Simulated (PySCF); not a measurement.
# PNH4 (SMILES N=[PH3]): levels of theory compared

We compute a comparison of 3 runs (MP2/STO-6G, BCCD(T)/STO-6G, QCISD(T)/STO-6G) of PNH4. The job is set up through a Python script.

Program for the calculation: PySCF 2.14.0.

2 further runs of the same task are left out: 2 set aside as unsound or not needed.

### Step 1. The molecule

The species is PNH4 (6 atoms), meant as a singlet with charge 0. SMILES: `N=[PH3]`. The P2–H5 distance was set to 2.100 Å, away from the relaxed value. At this shape a bond of the SMILES string is far longer than usual.

Bond lengths: N1–P2 1.541 Å, N1–H3 1.008 Å, P2–H4 1.400 Å, P2–H6 1.376 Å. Angles: N1–P2–H4 122.7°, N1–P2–H6 107.3°, P2–N1–H3 115.5°, H4–P2–H6 101.3°.

### Step 2. The energy at MP2/STO-6G (run 1)

File input.py:

```python
from pyscf import gto, scf, mp

mol = gto.M(
    atom='''
N    0.303421  -1.065504   1.386496
P   -0.467799  -0.127844   0.436856
H    0.724231  -1.872164   0.952146
H   -1.610709  -0.532464  -0.262874
H    0.465280   0.930830  -1.118320
H   -0.969579   0.902676   1.197676
''',
    spin=0,
    max_memory=1860,
    basis='sto-6g',
    verbose=4,
)

calc0 = scf.RHF(mol)
calc0.conv_tol = 1e-10
calc0.kernel()
if not calc0.converged:
    calc0 = calc0.newton().run(calc0.mo_coeff, calc0.mo_occ)

pt = mp.MP2(calc0, frozen=6).run()
e_final = pt.e_tot
print('E(%s) = %.9f' % ('MP2', e_final))
```

On the command line:

```
$ OMP_NUM_THREADS=1 python input.py
```

Output:

```text
PySCF version 2.14.0

[... 62 lines left out ...]
converged SCF energy = -395.854506297409
[... 1 line left out ...]
******** <class 'pyscf.mp.mp2.RMP2'> ********
nocc = 7, nmo = 12
frozen orbitals 6
E(RMP2) = -395.990229345148  E_corr = -0.135723047739121
E(SCS-RMP2) = -396.002490699171  E_corr = -0.147984401761773
E_corr(same-spin) = -0.0171729871444289
E_corr(oppo-spin) = -0.118550060594692
E(MP2) = -395.990229345
```

It took 0.95 s on 1 thread of Arm Neoverse V1, shared host; peak memory 0.12 GiB.

### Step 3. A single-point energy at BCCD(T)/STO-6G (run 2)

File input.py:

```python
from pyscf import gto, cc
from pyscf.cc.bccd import bccd_kernel_

mol = gto.Mole()
mol.atom = '''
N      0.303421    -1.065504     1.386496
P     -0.467799    -0.127844     0.436856
H      0.724231    -1.872164     0.952146
H     -1.610709    -0.532464    -0.262874
H      0.465280     0.930830    -1.118320
H     -0.969579     0.902676     1.197676
'''
mol.verbose = 4
mol.basis = 'sto-6g'
mol.max_memory = 1860
mol.build()

myscf = mol.RHF()
myscf.conv_tol = 1e-10
myscf.kernel()
if not myscf.converged:
    myscf = myscf.newton().run(myscf.mo_coeff, myscf.mo_occ)

mycc = cc.CCSD(myscf, frozen=6).run()
mycc = bccd_kernel_(mycc, diis=True)
e_t = mycc.ccsd_t()
etot = mycc.e_tot + e_t
print('Final energy', etot)
```

On the command line:

```
$ OMP_NUM_THREADS=1 python input.py
```

Output:

```text
PySCF version 2.14.0

[... 75 lines left out ...]
Init t2, MP2 energy = -395.990229340729  E_corr(MP2) -0.13572304331989
[... 44 lines left out ...]
CCSD converged
[... 54 lines left out ...]
CCSD converged
[... 43 lines left out ...]
CCSD converged
[... 3 lines left out ...]
Final energy -396.0459715887501
```

Run time: 1.5 s. Hardware: 1 thread of Arm Neoverse V1, shared host; peak memory 0.12 GiB.

### Step 4. The energy at QCISD(T)/STO-6G (run 3)

File job.py:

```python
from pyscf import gto, scf, cc

mol = gto.M(
    atom='''
N      0.573383    -2.013511     2.620098
P     -0.884012    -0.241590     0.825538
H      1.368598    -3.537877     1.799295
H     -3.043799    -1.006211    -0.496760
H      0.879252     1.759014    -2.113319
H     -1.832239     1.705810     2.263280
''',
    charge=0,
    basis='sto-6g',
    unit='bohr',
    verbose=4,
    max_memory=1860,
)

hf = scf.RHF(mol)
hf.conv_tol = 1e-10
hf.kernel()
if not hf.converged:
    hf = hf.newton().run(hf.mo_coeff, hf.mo_occ)

mycc = cc.QCISD(hf, frozen=6)
mycc.kernel()
e_t = mycc.qcisd_t()
etot = mycc.e_tot + e_t
print(f'total energy: {etot:.8f} hartree')
```

On the command line:

```
$ OMP_NUM_THREADS=1 python job.py
```

Output:

```text
PySCF version 2.14.0

[... 62 lines left out ...]
converged SCF energy = -395.854506311175
[... 11 lines left out ...]
Init t2, MP2 energy = -395.99022936788  E_corr(MP2) -0.135723056705838
[... 18 lines left out ...]
QCISD converged
[... 2 lines left out ...]
total energy: -396.04708089 hartree
```

Wall time 0.97 s (1 thread of Arm Neoverse V1, shared host); peak memory 0.1 GiB.

### Step 5. All runs side by side

```csv
run,level,energy (Eh),dipole moment (D) of the reference,HOMO energy (eV),LUMO energy (eV),wall time
1,MP2/STO-6G,-395.990229,2.74,-5.49,5.27,0.95 s
2,BCCD(T)/STO-6G,-396.045972,–,–,–,1.5 s
3,QCISD(T)/STO-6G,-396.047081,2.74,-5.49,5.27,0.97 s
```

### Step 6. Outcome

| quantity | value |
| --- | --- |
| run 3: total energy | -396.04708 Eh |
| run 3: dipole moment (Hartree–Fock density) | 2.74 D |
| run 3: HOMO energy (Hartree–Fock orbitals) | -5.49 eV |
| run 3: LUMO energy (Hartree–Fock orbitals) | 5.27 eV |
| run 3: HOMO–LUMO gap (Hartree–Fock orbitals) | 10.76 eV |
| run 3: correlation energy (6 core orbitals frozen) | -192.6 mEh |
| run 3: (T) correction | -9.01 mEh |
| run 3: T1 diagnostic | 0.037 |

What this shows: In run 3 the T1 diagnostic is large, so a single reference may not serve. In runs 1, 2, 3 the basis is minimal, so the values are rough. All runs together took 3.4 s, the longest 1.5 s.
